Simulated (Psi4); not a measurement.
**C5H10O (SMILES C=COCCC) at revPBE/6-31G(d) (spherical functions)**

What is the vertical ionisation energy of C5H10O at revPBE/6-31G* (spherical functions)? The job is set up through an ASE script.

Program for the calculation: Psi4 1.11.

4 further runs of the same task are left out: 4 set aside as unsound or not needed.

**1. The system as given**

C5H10O has 16 atoms, charge 0, and is taken as a singlet. As SMILES, `C=COCCC`. Geometry: relaxed at PBE0-D4/def2-TZVP. This is one conformer, not always the lowest.

Bond lengths: C1–C2 1.330 Å, C2–O3 1.343 Å, O3–C4 1.413 Å, C4–C5 1.509 Å, C5–C6 1.519 Å, C1–H7 1.081 Å, C1–H8 1.081 Å, C2–H9 1.085 Å, C4–H10 1.099 Å, C4–H11 1.099 Å, C5–H12 1.094 Å, C5–H13 1.094 Å, C6–H14 1.091 Å, C6–H15 1.093 Å, C6–H16 1.093 Å. Some angles: C1–C2–O3 128.2°, C2–O3–C4 116.8°, O3–C4–C5 108.6°, C4–C5–C6 111.7°, C1–C2–H9 121.6°, O3–C2–H9 110.2°, C2–C1–H7 123.6°, C2–C1–H8 118.6°, O3–C4–H10 109.5°, O3–C4–H11 109.5°.

**2. Energy and forces at revPBE/6-31G(d) (spherical functions)**

run_ase.py reads:

```python
import numpy as np
from ase.calculators.psi4 import Psi4
from ase import Atoms

a = Atoms(['C', 'C', 'O', 'C', 'C', 'C', 'H', 'H', 'H', 'H', 'H', 'H', 'H', 'H', 'H', 'H'], positions=[
    [2.607440, 0.443220, -0.932720],
    [2.233530, 0.641250, 0.328410],
    [1.018740, 0.460030, 0.871920],
    [-0.003670, 0.001560, 0.010690],
    [-1.278310, -0.136300, 0.806350],
    [-2.428070, -0.627230, -0.055950],
    [1.938260, 0.094290, -1.706890],
    [3.634690, 0.639780, -1.205610],
    [2.931980, 0.992480, 1.080840],
    [-0.133890, 0.713720, -0.815590],
    [0.290130, -0.962410, -0.426710],
    [-1.102350, -0.827210, 1.636120],
    [-1.522360, 0.833060, 1.250910],
    [-3.344470, -0.723380, 0.528850],
    [-2.209670, -1.606100, -0.491640],
    [-2.631980, 0.063270, -0.878960],
])
calc = Psi4(atoms=a, method='revpbe', basis='6-31G*', memory='2200MB', num_threads=1, charge=0, multiplicity=1, label='psi4-calc')
calc.psi4.set_options({'puream': True, 'e_convergence': 1e-09, 'd_convergence': 1e-08, 'scf_type': 'pk', 'dft_radial_points': 99, 'dft_spherical_points': 590})
a.calc = calc

forces = a.get_forces()
print(f'energy: {a.get_potential_energy():.6f} eV')
print('forces / eV A^-1')
print(np.round(forces, 5))
```

Command:

```bash
$ python run_ase.py
```

psi4-calc.dat:

```text
[...]
  Running in c1 symmetry.
[...]
  Nuclear repulsion =  237.624055361301544
[...]
  Multiplicity = 1
[...]
  Nalpha       = 24
  Nbeta        = 24
[...]
    Number of basis functions: 104
[...]
   @RKS iter   1:  -271.11431313725143   -1.16974e-01   9.49236e-03 DIIS/ADIIS
[...]
   @RKS iter  13:  -271.64836365145999   -5.11591e-13   4.84354e-09 DIIS
[...]
  @RKS Final Energy:  -271.64836365145999
   => Energetics <=
    Nuclear Repulsion Energy =            237.6240553613015436
    One-Electron Energy =                -837.2461171848788126
    Two-Electron Energy =                 367.3959471271616053
    DFT Exchange-Correlation Energy =     -39.4222489550443456
    Empirical Dispersion Energy =           0.0000000000000000
    VV10 Nonlocal Energy =                  0.0000000000000000
    Total Energy =                       -271.6483636514599880
[...]
 Multipole Moments:
 ------------------------------------------------------------------------------------
     Multipole            Electronic (a.u.)      Nuclear  (a.u.)        Total (a.u.)
 ------------------------------------------------------------------------------------
 L = 1.  Multiply by 2.5417464519 to convert [e a0] to [Debye]
 Dipole X            :          4.6749828           -5.0287638           -0.3537811
 Dipole Y            :          1.7471398           -1.8689666           -0.1218269
 Dipole Z            :          2.4326743           -2.5719511           -0.1392768
 Magnitude           :                                                    0.3992504
[...]
  -Total Gradient:
     Atom            X                  Y                   Z
    ------   -----------------  -----------------  -----------------
       1       -0.006249945295     0.001980759172     0.015354188621
       2       -0.005778864018    -0.003324511743    -0.008046369097
       3        0.005646703721    -0.003124841266    -0.019625404359
       4        0.002150349415     0.001888935289     0.005788017726
       5        0.001874988540    -0.000296059409    -0.003296804560
       6        0.002939074502     0.001026490543     0.001222404357
       7        0.003453668510     0.002336639703     0.006309379077
       8       -0.007444262463    -0.001147571968     0.003168974836
       9       -0.004476945490    -0.002587598354    -0.006260698817
      10        0.001061444581    -0.004504548139     0.006205675639
      11       -0.001751671331     0.006609374792     0.003625534324
      12       -0.001017744481     0.004712459192    -0.006162462675
[...]
```

The script printed:

```text
energy: -7391.928486 eV
forces / eV A^-1
[[ 0.32139 -0.10185 -0.78954]
 [ 0.29716  0.17095  0.41376]
 [-0.29037  0.16069  1.00918]
 [-0.11058 -0.09713 -0.29763]
 [-0.09642  0.01522  0.16953]
 [-0.15113 -0.05278 -0.06286]
 [-0.17759 -0.12015 -0.32444]
 [ 0.3828   0.05901 -0.16296]
 [ 0.23021  0.13306  0.32194]
 [-0.05458  0.23163 -0.31911]
 [ 0.09007 -0.33987 -0.18643]
 [ 0.05233 -0.24232  0.31689]
 [-0.09661  0.34625  0.18022]
 [-0.35505 -0.0417   0.20728]
 [ 0.05504 -0.35988 -0.16835]
 [-0.0965   0.23899 -0.30724]]
```

It took 36 s on 1 thread of Intel Xeon 6975P-C (Granite Rapids), shared host; peak memory 1.2 GiB.

**3. The doublet cation: a single-point energy at U-revPBE/6-31G(d) (spherical functions)**

c5h10o_ase.py reads:

```python
import numpy as np
from ase.calculators.psi4 import Psi4
from ase import Atoms

atoms = Atoms(['C', 'C', 'O', 'C', 'C', 'C', 'H', 'H', 'H', 'H', 'H', 'H', 'H', 'H', 'H', 'H'], positions=[
    [2.607440, 0.443220, -0.932720],
    [2.233530, 0.641250, 0.328410],
    [1.018740, 0.460030, 0.871920],
    [-0.003670, 0.001560, 0.010690],
    [-1.278310, -0.136300, 0.806350],
    [-2.428070, -0.627230, -0.055950],
    [1.938260, 0.094290, -1.706890],
    [3.634690, 0.639780, -1.205610],
    [2.931980, 0.992480, 1.080840],
    [-0.133890, 0.713720, -0.815590],
    [0.290130, -0.962410, -0.426710],
    [-1.102350, -0.827210, 1.636120],
    [-1.522360, 0.833060, 1.250910],
    [-3.344470, -0.723380, 0.528850],
    [-2.209670, -1.606100, -0.491640],
    [-2.631980, 0.063270, -0.878960],
])
calc = Psi4(atoms=atoms, method='revpbe', basis='6-31G*', memory='2200MB', num_threads=1, charge=1, multiplicity=2, label='c5h10o', reference='uks')
calc.psi4.set_options({'puream': True, 'e_convergence': 1e-09, 'd_convergence': 1e-08, 'scf_type': 'pk', 'dft_radial_points': 99, 'dft_spherical_points': 590, 'maxiter': 100})
atoms.calc = calc

print(f'energy: {atoms.get_potential_energy():.6f} eV')
```

Command:

```bash
$ python c5h10o_ase.py
```

c5h10o.dat:

```text
[...]
  Running in c1 symmetry.
[...]
  Nuclear repulsion =  237.624055361301544
[...]
  Multiplicity = 2
[...]
  Nalpha       = 24
  Nbeta        = 23
[...]
    Number of basis functions: 104
[...]
   @UKS iter   1:  -270.94719355916811    5.01457e-02   8.19336e-03 DIIS/ADIIS
[...]
   @UKS iter  16:  -271.33827218858539   -1.98952e-12   6.68912e-09 DIIS
[...]
   @S^2 Observed:                7.557382275E-01
[...]
    Orbital Energies [Eh]
    ---------------------
    Alpha Occupied:
       1A    -19.109476     2A    -10.223094     3A    -10.175935
       4A    -10.153761     5A    -10.058326     6A    -10.026805
       7A     -1.259852     8A     -0.967668     9A     -0.906177
      10A     -0.824353    11A     -0.742122    12A     -0.720990
      13A     -0.691310    14A     -0.668033    15A     -0.667691
      16A     -0.592474    17A     -0.569925    18A     -0.566874
      19A     -0.519082    20A     -0.510398    21A     -0.481402
      22A     -0.476542    23A     -0.452542    24A     -0.441403
    Alpha Virtual:
      25A     -0.264729    26A     -0.134289    27A     -0.107295
[...]
  @UKS Final Energy:  -271.33827218858539
   => Energetics <=
    Nuclear Repulsion Energy =            237.6240553613015436
    One-Electron Energy =                -826.7037221547183208
    Two-Electron Energy =                 356.8347477301618937
    DFT Exchange-Correlation Energy =     -39.0933531253305020
    Empirical Dispersion Energy =           0.0000000000000000
    VV10 Nonlocal Energy =                  0.0000000000000000
    Total Energy =                       -271.3382721885853925
[...]
 Multipole Moments:
 ------------------------------------------------------------------------------------
     Multipole            Electronic (a.u.)      Nuclear  (a.u.)        Total (a.u.)
 ------------------------------------------------------------------------------------
 L = 1.  Multiply by 2.5417464519 to convert [e a0] to [Debye]
 Dipole X            :          6.9395308           -5.0287638            1.9107669
 Dipole Y            :          2.1606429           -1.8689666            0.2916763
 Dipole Z            :          1.7457450           -2.5719511           -0.8262061
 Magnitude           :                                                    2.1020756
[...]
```

The script printed:

```text
energy: -7383.490468 eV
```

It took 48 s on 1 thread of Intel Xeon 6975P-C (Granite Rapids), shared host; peak memory 1.2 GiB.

**4. Summary of results**

At revPBE/6-31G* (spherical functions):

| quantity | value |
| --- | --- |
| singlet C5H10O: total energy | -271.64836 Eh |
| singlet C5H10O: dipole moment | 1.01 D |
| singlet C5H10O: HOMO energy | -4.99 eV |
| singlet C5H10O: LUMO energy | 0.59 eV |
| singlet C5H10O: HOMO–LUMO gap | 5.58 eV |
| singlet C5H10O: largest force on an atom | 1.062 eV/Å |
| doublet cation: total energy | -271.33827 Eh |
| doublet cation: HOMO energy (highest over α and β) | -12.00 eV |
| doublet cation: LUMO energy (lowest over α and β) | -11.82 eV |
| doublet cation: ⟨S²⟩ | 0.756 |
| vertical ionisation energy (to the doublet cation) | 8.438 eV |

What this shows: Removing an electron at fixed nuclei costs 8.44 eV (195 kcal/mol). The largest force (singlet C5H10O) is 1.06 eV/Å: the shape isn't a stationary point for this species at this level. The negative HOMO energy of the first species, 4.99 eV, lies 3.45 eV below that difference.
